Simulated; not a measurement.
System: chalcopyrite AgGaS2. Method: B3LYP (VWN-RPA form) (plane waves, PAW).

Input file:

Input:
```yaml
crystal:
  lattice:
    - [-2.8787, 2.8787, 5.152]
    - [2.8787, -2.8787, 5.152]
    - [2.8787, 2.8787, -5.152]
  atoms:
    - { symbol: Ga, position: [0.5, 0.5, 0.0] }
    - { symbol: Ga, position: [0.25, 0.75, 0.5] }
    - { symbol: Ag, position: [0.0, 0.0, 0.0] }
    - { symbol: Ag, position: [0.75, 0.25, 0.5] }
    - { symbol: S, position: [0.875, 0.8418315362, 0.4668315362] }
    - { symbol: S, position: [0.1581684638, 0.625, 0.0331684638] }
    - { symbol: S, position: [0.375, 0.4081684638, 0.5331684638] }
    - { symbol: S, position: [0.5918315362, 0.125, 0.9668315362] }
basis:
  ecutwfc: 460
  ecutrho_ratio: 4
  xc_grid: 2
kpoints:
  mp_grid: { grid: [6, 6, 6] }
hamiltonian:
  xc: b3lyp
  dispersion: none
  pseudopotentials: { kind: paw }
scf:
  occupations: { method: fermi_dirac, width: 0.01 }
  convergence: { dr2_threshold: 0.0000000008 }
output:
  forces: true
  stress: true
  eigenvalues: true
```

From the output:

```
WARN output.stress: scf.exx.energy_threshold = 1e-6 eV is looser than the 8e-8 eV advised for a stress under a hybrid functional (1e-8 eV for each atom of the …
Crystal: 8 atoms, lattice volume = 170.777 Å³
Basis set: ecut = 460 eV, 3867 PW (Γ), exchange–correlation on 96×96×96 points (8 copies of the dense FFT grid, shifted against one another)
Bands: 53, of which v1, the nominal top of the filled ones, is band 44 counted from 1 (43 counted from 0)
Symmetry: 8 space group operations
Space group: I-42d (ITA 122), of the structure as read, at distance tolerance 5.5e-5 Å
k-points: 30 of 216 (time reversal used)
Functional: x = 0.1 slater + 0.9 b88, c = 0.19 vwn_rpa + 0.81 lyp, warm-up for x = 0.08 slater + 0.72 b88 + 0.2 exact, c = 0.19 vwn_rpa + 0.81 lyp
SCF iter   1: F=—  HF=-26412.493936 eV  |F-HF|=—  |Δ(HF+E_count)|=         —  Δρ=5.89e-3  dr2=6.67e-2
SCF iter   2: F=—  HF=-26412.472226 eV  |F-HF|=—  |Δ(HF+E_count)|=   2.17e-2  Δρ=1.77e-3  dr2=5.44e-3
  ...
Crystal: 8 atoms, lattice volume = 170.777 Å³
Initial density: handed on by an earlier stage of this run
Functional: x = 0.08 slater + 0.72 b88 + 0.2 exact, c = 0.19 vwn_rpa + 0.81 lyp
Crystal: 8 atoms, lattice volume = 170.777 Å³
SCF iter   4: F=—  HF=-26423.513685 eV  |F-HF|=—  |Δ(HF+E_count)|=   3.10e-8  Δρ=1.48e-6  dr2=5.15e-9
SCF iter   5: F=-26423.513685 eV  HF=-26423.513685 eV  |F-HF|=2.76e-10  |Δ(HF+E_count)|=   1.21e-9  Δρ=4.24e-7  dr2=4.54e-10
SCF 3 converged in 5 iterations: F = -26423.513685 eV  dr2 = 4.54e-10
Free energy (F): -26423.513685 eV
Internal energy: -26423.513685 eV  (E = F + TS)
E sigma→0 (E₀):  -26423.513685 eV
Fermi energy:    7.927975 eV
--- Forces (eV/Å), atoms counted from 1 ---
  atom   1  Ga     0.00000000    -0.00000000    -0.00000000
  atom   2  Ga     0.00000000     0.00000000     0.00000000
  atom   3  Ag     0.00000000     0.00000000    -0.00000000
  atom   4  Ag     0.00000000    -0.00000000     0.00000000
  atom   5  S     -0.41501972     0.00000000     0.00000000
  atom   6  S     -0.00000000     0.41501972    -0.00000000
  atom   7  S      0.41501972     0.00000000     0.00000000
  atom   8  S     -0.00000000    -0.41501972     0.00000000
--- Stress (GPa, compression-positive) ---
        4.081577      -0.000000       0.000000
       -0.000000       4.081577       0.000000
        0.000000      -0.000000       4.465754
  P = ⅓ Tr σ = 4.2096 GPa (42.096 kbar)
```

The PAW data were made under PBE.

Note: cell and atoms aren't relaxed at this level (largest force component 0.42 eV/Å, pressure 4.2 GPa).

The result took about 12 core-minutes (a rough figure).

The program is a quantum-chemistry and plane-wave code.
